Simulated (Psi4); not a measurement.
Computed with Psi4 1.11 with SAPT0/jun-cc-pVDZ, frozen core.

Psi4 input:

```
molecule {
0 1
C -0.00000098 0.00000161 0.00000024
H -0.60165885 0.89086097 -0.17496846
H -0.47223124 -0.85679915 -0.47867280
H 0.07867145 -0.18033299 1.07122714
H 0.99521962 0.14626956 -0.41758612
--
0 1
C -2.15328707 -3.35315715 1.06277925
C -3.15970697 -3.83024722 0.01925204
H -1.37144350 -4.09682572 1.22927760
H -2.63702969 -3.16307724 2.02294099
H -1.66620688 -2.42734194 0.75026403
H -2.67596243 -4.02034617 -0.94090470
H -3.64680010 -4.75605284 0.33177552
H -3.94153970 -3.08657001 -0.14725794
units angstrom
symmetry c1
no_reorient
no_com
}
set basis jun-cc-pvdz
set scf_type df
set freeze_core true
energy('sapt0')
```

Part of the output:

```
    SAPT Results
  --------------------------------------------------------------------------------------------------------
    Electrostatics                 -0.45881247 [mEh]      -0.28790917 [kcal/mol]      -1.20461197 [kJ/mol]
      Elst10,r                     -0.45881247 [mEh]      -0.28790917 [kcal/mol]      -1.20461197 [kJ/mol]

    Exchange                        1.67783888 [mEh]       1.05285979 [kcal/mol]       4.40516538 [kJ/mol]
      Exch10                        1.67783888 [mEh]       1.05285979 [kcal/mol]       4.40516538 [kJ/mol]
      Exch10(S^2)                   1.67489859 [mEh]       1.05101474 [kcal/mol]       4.39744565 [kJ/mol]

    Induction                      -0.15341891 [mEh]      -0.09627182 [kcal/mol]      -0.40280130 [kJ/mol]
      Ind20,r                      -0.19871189 [mEh]      -0.12469359 [kcal/mol]      -0.52171800 [kJ/mol]
      Exch-Ind20,r                  0.16177494 [mEh]       0.10151531 [kcal/mol]       0.42474004 [kJ/mol]
      delta HF,r (2)               -0.11648196 [mEh]      -0.07309353 [kcal/mol]      -0.30582334 [kJ/mol]

    Dispersion                     -1.03002822 [mEh]      -0.64635247 [kcal/mol]      -2.70433872 [kJ/mol]
      Disp20                       -1.12711441 [mEh]      -0.70727497 [kcal/mol]      -2.95923847 [kJ/mol]
      Exch-Disp20                   0.09708618 [mEh]       0.06092250 [kcal/mol]       0.25489974 [kJ/mol]
      Disp20 (SS)                  -0.56355720 [mEh]      -0.35363748 [kcal/mol]      -1.47961923 [kJ/mol]
      Disp20 (OS)                  -0.56355720 [mEh]      -0.35363748 [kcal/mol]      -1.47961923 [kJ/mol]
      Exch-Disp20 (SS)              0.05554010 [mEh]       0.03485194 [kcal/mol]       0.14582052 [kJ/mol]
      Exch-Disp20 (OS)              0.04154608 [mEh]       0.02607056 [kcal/mol]       0.10907923 [kJ/mol]

  Total HF                          1.06560750 [mEh]       0.66867880 [kcal/mol]       2.79775211 [kJ/mol]
  Total SAPT0                       0.03557928 [mEh]       0.02232634 [kcal/mol]       0.09341339 [kJ/mol]
```
